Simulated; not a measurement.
BH3OSi (`B1O[SiH2]1`). Total charge 0; spin multiplicity 1.

Z-matrix (Å, degrees):
```
Si
O 1 1.753
B 1 1.899 2 42.8
H 1 1.482 2 111.3 3 -118.0
H 1 1.482 2 111.3 3 118.0
H 3 1.189 1 165.7 2 -180.0
```

List the harmonic frequencies (cm⁻¹, unscaled) at PBE0-D4/def2-TZVP. (An estimate is asked.)

Computed: 496, 559, 640, 655, 755, 774, 957, 998, 1340, 2238, 2254, 2691.

Is this a minimum?

Yes, all 12 modes are real.

Give the ideal-gas thermochemistry at 298.15 K and 1 bar (rigid rotor, harmonic oscillator; point group Cs, symmetry number 1).

Zero-point energy 85.9 kJ/mol; H(298) − E = 98.3 kJ/mol; entropy 264.3 J/(mol·K), of which translation 159.5, rotation 93.7, vibration 11.1; G(298) − E = 19.5 kJ/mol.

And at 400, 500, 600, 800 and 1000 K?


| T (K) | H − E (kJ/mol) | S (J/mol/K) | G − E (kJ/mol) |
| --- | --- | --- | --- |
| 400 | 105.2 | 284.1 | -8.4 |
| 500 | 113.1 | 301.7 | -37.7 |
| 600 | 121.9 | 317.7 | -68.7 |
| 800 | 141.4 | 345.6 | -135.1 |
| 1000 | 162.7 | 369.4 | -206.7 |

Rotational constants (cm⁻¹)?

1.009, 0.3311, 0.2735.

Wall times of runs on this molecule (6 atoms): PBE0-D4/def2-TZVP relaxation, 12 s; PBE0-D4/def2-TZVP vibrational analysis, 34 s. They ran on 2 threads of Arm Neoverse V1. The hosts were shared, so the times are rough. The program was a development build.
